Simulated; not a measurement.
Consider the isomerisation: `C/C(F)=C\F` → `FC1(F)CC1`.

Program: an electronic-structure code. Geometries: PBE0-D4/def2-TZVP. ΔE: electronic, gas phase. CBS: MP2 limit from def2 TZ/QZ plus the TZ coupled-cluster correction, frozen cores. Functionals use def2-TZVPP. B3LYP here is the variant with VWN-RPA as its local correlation; programs differ in this.

CCSD(T)/CBS gives +3.9 kcal/mol.

Another level gave +2.5 kcal/mol. Which?
A. r2SCAN/def2-TZVPP
B. B3LYP/def2-TZVPP
C. PBE0-D4/def2-TZVPP
D. B2PLYP/def2-TZVPP

A. r2SCAN 2.5, PBE0-D4 1.1, B3LYP 6.2, B2PLYP 4.8 kcal/mol.

Largest T1 diagnostic among the species: 0.012.

From PBE to PBE0 (25 % exact exchange), in def2-TZVPP and without D4, ΔE moves by −2.4 kcal/mol. In def2-TZVPP, CCSD(T) changes the Hartree–Fock value by −0.9 kcal/mol (the triples alone add +0.5 kcal/mol) and MP2 changes it by −3.0 kcal/mol. At CCSD(T), def2-SVP lies −1.9 kcal/mol from the extrapolated value and def2-TZVPP −0.5 kcal/mol.

CCSD(T)/CBS has its own doubt, a few kJ/mol and more with outer-core shells, so smaller differences from it don't rank the levels.

Wall times of runs on species here (9 atoms): PBE0-D4/def2-TZVPP single point (2 runs), 2.6 to 3.1 s each; PBE0-D4/def2-TZVP vibrational analysis (2 runs), 1.8 to 2.3 min each. They ran on 2 threads (processor not recorded). The program was a development build.
